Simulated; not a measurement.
**O2 (singlet): wave-function methods side by side, cc-pVTZ**

The task here is to estimate one member of a computed series from the others.

The runs use an electronic-structure code, Gaussian basis; cc-pVTZ, core rule «outside noble gas», up to 2 orbitals frozen.

To be run: UHF; CCSD(T) on RHF; CCSD(T) on UHF; BCCD(T) on RHF; CISD; CCSDT(Q) on RHF; CASSCF and NEVPT2, 12 electrons in 8 orbitals.

1 further run of the same task is left out (set aside as unsound or not needed).

**The geometry**

The geometry is a PBE0/def2-TZVP stationary point (not a proven minimum).

2 atoms, charge 0, spin multiplicity 1.

Atoms are counted from 1 here; the program's logs count them from 0.

Bond lengths: O1–O2 1.193 Å.

As a file:

| atom | x (Å) | y (Å) | z (Å) |
| --- | --- | --- | --- |
| O1 | 0.0000 | 0.0000 | 0.0000 |
| O2 | 0.0000 | 0.0000 | 1.1930 |

Set-up of the first run:

The input, in.yaml:

```yaml
crystal:
  periodic: [false, false, false]
  atoms:
    - {symbol: O, position_ang: [0.000000, 0.000000, 0.000000]}
    - {symbol: O, position_ang: [0.000000, 0.000000, 1.192971]}
basis:
  gaussian: {orbitals: cc-pVTZ}
magnetization: {spin_polarized: true, initial_magnetization: 0}
hamiltonian: {xc: hf}
output: {orbitals: {seedname: orbitals}}
```

Command:

```sh
dft run in.yaml --threads 1 --pin off --events-out ev --progress --plain --max-ram 2176MiB
```

Among the steps run: UHF; CCSD(T) on RHF; CCSD(T) on UHF; BCCD(T) on RHF; CISD; CCSDT(Q) on RHF; CASSCF and NEVPT2, 12 electrons in 8 orbitals.

One of the session's tables, all rows but one given; the rest of the session is left out.

```
        method  from RCCSDT(Q) (meV)
           RHF              +13614.6
           UHF              +12025.1
          RMP2                +878.0
          UMP2                 +29.4
          CISD                     ?
         RCCSD                +915.5
         UCCSD                 -14.4
      RCCSD(T)                +325.3
      UCCSD(T)                -566.1
       BCCD(T)                +325.0
        RCCSDT                +201.2
     RCCSDT(Q)                     0
CASSCF valence              +10095.2
NEVPT2 valence               +1631.8
```

Q: Estimate the row for CISD from the others.

As computed: from RCCSDT(Q) (meV): +1886.8. In the column «from RCCSDT(Q) (meV)» it lies between NEVPT2 valence (+1631.8) and CASSCF valence (+10095.2).

Among the levels timed on like hardware and quicker than the yardstick, those that no quicker one beats, quickest first: NEVPT2 valence (0.87 s, +1631.8 meV); RCCSD(T) (0.9 s, +325.3 meV); BCCD(T) (1.1 s, +325.0 meV).

The program flags UCCSD(T), RCCSDT(Q) as in doubt (see the logs), so the zero of the table is itself unsure.

To keep in mind: The determinant is far from a pure spin state, so its energy mixes those of several spin states (harmless only where they are near-degenerate, as at dissociation). The report flags that the cluster equations may have other roots. The program flags UCCSD(T), RCCSDT(Q) as in doubt, so the zero of the table is itself unsure. Warnings: restricted reference is unstable; spin contamination; coupled cluster took another determinant than the lowest. Restricted and unrestricted rows rest on different reference determinants; where their highest levels disagree by more than a few hundredths of an eV, they describe different states and don't form one ladder. Warnings in the runs' records: large difference, other roots.

Cost: 7 timed runs behind this (inputs of 2 atoms) took 0.87 to 42 s of wall time each (median 1.1 s), on one thread of Arm Neoverse V1. For example: BCCD(T)/cc-pVTZ, 1.1 s; CCSD(T)/cc-pVTZ (2 runs), 0.9 to 7 s each; CCSDT(Q)/cc-pVTZ, 42 s. This isn't a like-for-like benchmark. The hosts were shared, and the program was a development build.
